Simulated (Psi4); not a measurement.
# NH (imidogen) at UHF/3-21G

Aim: the vertical ionisation energy of NH (imidogen) at UHF/3-21G, from 2 runs. 

Program for the calculation: Psi4 1.11.

### Step 1. The structure to begin with

The species is NH (2 atoms), meant as a triplet with charge 0. SMILES: `[NH]`. Geometry: the measured bond length.

Bond lengths: N1–H2 1.036 Å.

### Step 2. Energy and forces at UHF/3-21G

Contents of input.inp:

```
memory 1.6 GB

molecule {
  0 3
  N      0.000000     0.000000     0.000000
  H      0.000000     0.000000     1.036210
  symmetry c1
  no_reorient
  no_com
}

set basis 3-21G
set reference uhf
set puream true
set e_convergence 1e-09
set d_convergence 1e-08
set scf_type pk
set maxiter 100

E = gradient("scf")
print_variables()
```

Launch:

```sh
$ psi4 -n 1 input.inp input.out
```

input.out:

```text
[...]
  Running in c1 symmetry.
[...]
  Nuclear repulsion =    3.574797072687968
[...]
  Multiplicity = 3
[...]
  Nalpha       = 5
  Nbeta        = 3
[...]
    Number of basis functions: 11
[...]
   @UHF iter   1:   -54.64396804669707   -8.58555e-01   1.24752e-02 ADIIS/DIIS
[...]
   @UHF iter  11:   -54.65917925589008   -5.68434e-14   3.03313e-09 DIIS
[...]
   @S^2 Observed:                2.011756091E+00
[...]
    Orbital Energies [Eh]
    ---------------------
    Alpha Occupied:
       1A    -15.540881     2A     -1.162201     3A     -0.565864
       4A     -0.529027     5A     -0.529027
    Alpha Virtual:
       6A      0.274903     7A      1.165769     8A      1.277915
       9A      1.277915    10A      1.433403    11A      2.138509
    Beta Occupied:
       1A    -15.483185     2A     -0.914205     3A     -0.475550
[...]
  @UHF Final Energy:   -54.65917925589008
   => Energetics <=
    Nuclear Repulsion Energy =              3.5747970726879683
    One-Electron Energy =                 -81.2680145451737701
    Two-Electron Energy =                  23.0340382165957180
    Total Energy =                        -54.6591792558900806
  UHF NO Occupations:
  HONO-2 :    3  A 1.9945414
  HONO-1 :    4  A 1.0000000
  HONO-0 :    5  A 1.0000000
  LUNO+0 :    6  A 0.0054586
  LUNO+1 :    7  A 0.0004335
[...]
 Multipole Moments:
 ------------------------------------------------------------------------------------
     Multipole            Electronic (a.u.)      Nuclear  (a.u.)        Total (a.u.)
 ------------------------------------------------------------------------------------
 L = 1.  Multiply by 2.5417464519 to convert [e a0] to [Debye]
 Dipole X            :         -0.0000000            0.0000000           -0.0000000
 Dipole Y            :         -0.0000000            0.0000000           -0.0000000
 Dipole Z            :         -1.2547652            1.9581531            0.7033879
 Magnitude           :                                                    0.7033879
[...]
  -Total Gradient:
     Atom            X                  Y                   Z
    ------   -----------------  -----------------  -----------------
       1        0.000000000000    -0.000000000000     0.006996575197
       2       -0.000000000000     0.000000000000    -0.006996575197
[...]
```

Run time: 2.5 s. Hardware: 1 thread of Intel Xeon Platinum 8259CL at 2.50GHz (Skylake/Cascade Lake), shared host; peak memory 0.18 GiB.

### Step 3. The doublet cation, same level

Contents of hn.json:

```json
{
  "schema_name": "qcschema_input",
  "schema_version": 1,
  "molecule": {
    "schema_name": "qcschema_molecule",
    "schema_version": 2,
    "symbols": ["N", "H"],
    "geometry": [0.0, 0.0, 0.0, 0.0, 0.0, 1.95815311],
    "molecular_charge": 1,
    "molecular_multiplicity": 2,
    "fix_symmetry": "c1",
    "fix_com": true,
    "fix_orientation": true
  },
  "driver": "gradient",
  "model": {
    "method": "hf",
    "basis": "3-21G"
  },
  "keywords": {
    "reference": "uhf",
    "puream": true,
    "e_convergence": 1e-09,
    "d_convergence": 1e-08,
    "scf_type": "pk",
    "maxiter": 100,
    "scf_properties": ["MAYER_INDICES", "WIBERG_LOWDIN_INDICES", "DIPOLE"]
  }
}
```

Launch:

```sh
$ psi4 --qcschema hn.json -n 1 --memory 1600MB
```

stdout:

```text
[...]
  Running in c1 symmetry.
[...]
  Nuclear repulsion =    3.574797069877748
[...]
  Multiplicity = 2
[...]
  Nalpha       = 4
  Nbeta        = 3
[...]
    Number of basis functions: 11
[...]
   @UHF iter   1:   -54.12847657599512   -3.43064e-01   3.17944e-02 ADIIS/DIIS
[...]
   @UHF iter  10:   -54.18968679243238   -3.83693e-13   9.44741e-09 DIIS
[...]
   @S^2 Observed:                7.527971233E-01
[...]
    Orbital Energies [Eh]
    ---------------------
    Alpha Occupied:
       1A    -16.152972     2A     -1.596470     3A     -1.048761
       4A     -1.035946
    Alpha Virtual:
       5A     -0.415708     6A     -0.086663     7A      0.749370
       8A      0.799767     9A      0.893934    10A      0.964461
      11A      1.663620
    Beta Occupied:
       1A    -16.118184     2A     -1.464423     3A     -0.997531
[...]
  @UHF Final Energy:   -54.18968679243238
   => Energetics <=
    Nuclear Repulsion Energy =              3.5747970698777483
    One-Electron Energy =                 -77.1146802257896411
    Two-Electron Energy =                  19.3501963634795189
    Total Energy =                        -54.1896867924323757
  UHF NO Occupations:
  HONO-2 :    2  A 1.9998551
  HONO-1 :    3  A 1.9987458
  HONO-0 :    4  A 1.0000000
  LUNO+0 :    5  A 0.0012542
  LUNO+1 :    6  A 0.0001449
[...]
 Multipole Moments:
 ------------------------------------------------------------------------------------
     Multipole            Electronic (a.u.)      Nuclear  (a.u.)        Total (a.u.)
 ------------------------------------------------------------------------------------
 L = 1.  Multiply by 2.5417464519 to convert [e a0] to [Debye]
 Dipole X            :         -0.0000000            0.0000000           -0.0000000
 Dipole Y            :         -0.0000000            0.0000000           -0.0000000
 Dipole Z            :         -0.8899690            1.9581531            1.0681841
 Magnitude           :                                                    1.0681841
[...]
  -Total Gradient:
     Atom            X                  Y                   Z
    ------   -----------------  -----------------  -----------------
       1        0.000000000000    -0.000000000000     0.017602110662
       2       -0.000000000000     0.000000000000    -0.017602110662
[...]
```

The result, in JSON:

```text
{
 "driver": "gradient",
 "model": {
  "method": "hf",
  "basis": "3-21G"
 },
 "success": true,
 "return_result": [2.057398614611341e-18, -3.929423362471113e-17, 0.017602110661677994, -2.0573986146104927e-18, 3.9294233624710444e-17, -0.017602110661676107],
 "properties": {
  "calcinfo_nbasis": 11,
  "calcinfo_nmo": 11,
  "calcinfo_nalpha": 4,
  "calcinfo_nbeta": 3,
  "calcinfo_natom": 2,
  "nuclear_repulsion_energy": 3.5747970698777483,
  "return_energy": -54.189686792432376,
  "return_gradient": [2.057398614611341e-18, -3.929423362471113e-17, 0.017602110661677994, -2.0573986146104927e-18, 3.9294233624710444e-17, -0.017602110661676107],
  "scf_one_electron_energy": -77.11468022578964,
  "scf_two_electron_energy": 19.35019636347952,
  "scf_dipole_moment": [-7.737996958657631e-16, -1.3016364537775743e-15, 1.0681841388629427],
  "scf_total_energy": -54.189686792432376,
  "scf_total_gradient": [2.057398614611341e-18, -3.929423362471113e-17, 0.017602110661677994, -2.0573986146104927e-18, 3.9294233624710444e-17, -0.017602110661676107],
  "scf_iterations": 10
 }
}
```

It took 2.4 s on 1 thread of Intel Xeon Platinum 8259CL at 2.50GHz (Skylake/Cascade Lake), shared host; peak memory 0.18 GiB.

### Step 4. Outcome

At UHF/3-21G:

| quantity | value |
| --- | --- |
| triplet NH: total energy | -54.65918 Eh |
| triplet NH: dipole moment | 1.79 D |
| triplet NH: HOMO energy (highest over α and β) | -12.94 eV |
| triplet NH: LUMO energy (lowest over α and β) | 5.13 eV |
| triplet NH: ⟨S²⟩ | 2.012 |
| triplet NH: largest force on an atom | 0.360 eV/Å |
| doublet cation: total energy | -54.18969 Eh |
| doublet cation: HOMO energy (highest over α and β) | -27.14 eV |
| doublet cation: LUMO energy (lowest over α and β) | -11.31 eV |
| doublet cation: ⟨S²⟩ | 0.753 |
| doublet cation: largest force on an atom | 0.905 eV/Å |
| vertical ionisation energy (to the doublet cation) | 12.776 eV |

What this shows: The vertical ionisation energy comes to 12.78 eV (295 kcal/mol). The largest force (triplet NH) is 0.36 eV/Å: the shape isn't a stationary point for this species at this level.
